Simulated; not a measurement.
in.yaml

```yaml
crystal:
  periodic: [false, false, false]
  atoms:
    - {symbol: Co, position_ang: [0.000000, 0.000000, 0.000000]}
    - {symbol: Ge, position_ang: [0.000000, 0.000000, 2.243000]}
basis:
  gaussian: {orbitals: def2-SVP}
magnetization: {spin_polarized: false, initial_magnetization: 3}
correlation: {method: sc_nevpt2, electrons: valence, active_space: {window: {electrons: 5, orbitals: 5}, states: [{multiplicity: 4, irrep: E1u, weights: [1]}]}}
scf: {lower_state_search: full}
```

```sh
$ dft run in.yaml --threads 1 --pin off --events-out ev --progress --plain --max-ram 2393MiB
```

Question: One thing in this input was set wrong on purpose, beside settings that are merely unusual. What is the gravest fault, and what does the program do?

Answer: Irrep not in the group. How the run ends: stopped by an error.
```
1047 factors; integrals over basis functions are off by at most 1.3e-7 eV
mean field evaluation 1: about -94027.6516 eV, gradient 8.2e1 eV
mean field evaluation 2: about -94027.7481 eV, gradient 8.2e1 eV
mean field evaluation 4: about -94036.1767 eV, gradient 5.2e1 eV
mean field evaluation 8: about -94045.2925 eV, gradient 1.3e0 eV
mean field evaluation 16: about -94045.3107 eV, gradient 1.8e-4 eV
mean field evaluation 32: about -94044.1220 eV, gradient 6.1e-6 eV
mean field evaluation 64: about -94047.4531 eV, gradient 6.7e-4 eV
mean field evaluation 96: about -94047.3892 eV, gradient 5.2e-1 eV
mean field evaluation 128: about -94047.4541 eV, gradient 2.9e-1 eV
mean field evaluation 160: about -94047.4660 eV, gradient 7.6e-2 eV
...
mean field evaluation 768: about -94047.6147 eV, gradient 4.9e-5 eV
mean field evaluation 800: about -94047.9037 eV, gradient 9.1e-2 eV
mean field evaluation 832: about -94045.2833 eV, gradient 9.6e-1 eV
mean field evaluation 864: about -94024.8398 eV, gradient 1.1e2 eV
mean field evaluation 896: about -94047.4894 eV, gradient 3.0e-1 eV
mean field evaluation 928: about -93998.0212 eV, gradient 1.4e2 eV
mean field evaluation 960: about -94046.2492 eV, gradient 2.3e0 eV
mean field evaluation 992: about -94043.5525 eV, gradient 1.8e-1 eV
mean field evaluation 1024: about -94045.3107 eV, gradient 2.9e-2 eV
mean field evaluation 1056: about -94043.5531 eV, gradient 1.5e-4 eV
mean field -94047.91953384 eV, -3456.1972948990 hartree, gradient 2.2e-6 eV, S^2 3.750000; 59 other end points of the search recorded, 0 dependent functions left out
reference -94047.91953384 eV, -3456.1972948990 hartree; 31, 28 occupied and 32, 35 virtual orbitals, 1047 factors
Error: the irrep E1u is not accepted for these orbitals, which take A1, B1, B2, A2, or 1 to 4
```

The calculation behind this (2 atoms in its input) lasted 71 s of wall time on one thread of Arm Neoverse V2. The host was shared, so the time is rough. The program was a development build.
